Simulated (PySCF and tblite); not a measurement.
Values are calculated unless marked as measured or tabulated.
# Conformer ensemble of C₄H₉N, numbered as in [CH2:1]1[CH2:2][CH2:3][NH:4][CH2:5]1

Free energies: PBE0-D3(BJ)/def2-TZVP (IEF-PCM, chloroform) on GFN2-xTB structures plus GFN2-xTB thermal terms, symmetry and mirror images included. Conformers within 2.5 kcal/mol (GFN2-xTB free energy) were kept, 5 at most. GIAO shieldings: KT3/pcSseg-1 (IEF-PCM, chloroform). Couplings: B3LYP/6-31G* with pcJ-1 on H (gas phase; spin-dipole term only for pairs with B, N, F, Si or P). Couplings are for ¹H; a prime marks the second kind of pair between the same two sets of atoms. H–H couplings come out 0.1 to 0.9 Hz lower than with pcJ-1 on all atoms. Shifts are against TMS (¹H), TMS (¹³C) at the same level. (PySCF 2.14, tblite 0.8.)

The 5-ring runs over atoms 1–2–3–4–5.

```tsv
conformer	shape	symmetry	E(GFN2) kcal/mol	E(DFT) kcal/mol	G(298.15 K) kcal/mol	weight %	dipole D
1	5-ring envelope (ring torsions -26, 44, -43, 25, 0°)	Cs	1.39	0.33	0.00	65.1	1.16
2	5-ring envelope (ring torsions 23, -38, 38, -23, 0°)	Cs	0.00	0.00	0.37	34.9	1.56
```

Weights (%) against temperature:

```csv
T (K),1,2,S(mix) cal/mol/K
250,65.4,34.6,1.28
298.15,65.1,34.9,1.29
350,64.8,35.2,1.29
```

Averaged shifts at 298.15 K. ¹H: 3.02 (H3/H5, 4H), 1.67 (H1/H2, 4H) ppm. ¹³C: 52.6 (C3/C5), 27.6 (C1/C2) ppm.

Averaged couplings (Hz): ²J(H1,H1) -12.9, ³J(H1,H2) 4.4, ³J(H1,H2′) 13.0, ³J(H1,H5) 5.2, ³J(H1,H5′) 9.2, ²J(H3,H3) -9.9, ³J(H3,H4) 5.0.

Coordinates of conformer 1 (Å):

```xyz
14

C     0.995    0.648   -0.286
C     0.874   -0.851    0.048
C    -0.625   -1.070    0.284
N    -1.088    0.242    0.694
C    -0.444    1.173   -0.212
H     1.427    0.817   -1.271
H     1.617    1.152    0.451
H     1.434   -1.085    0.951
H     1.244   -1.483   -0.757
H    -1.106   -1.418   -0.647
H    -0.827   -1.800    1.070
H    -2.099    0.320    0.680
H    -0.504    2.186    0.190
H    -0.898    1.169   -1.218
```

H on N, O and S are left out: they exchange, and hydrogen bonds move them by several ppm. Shifts are unscaled: against experiment ¹³C can be off by 15 ppm or more and ¹H by 0.8 ppm.

Search and properties took 57 s on 1 thread of Arm Neoverse V1, on a host shared with other jobs (rough), launched as `OMP_NUM_THREADS=1 python ens_run.py task.json out`.
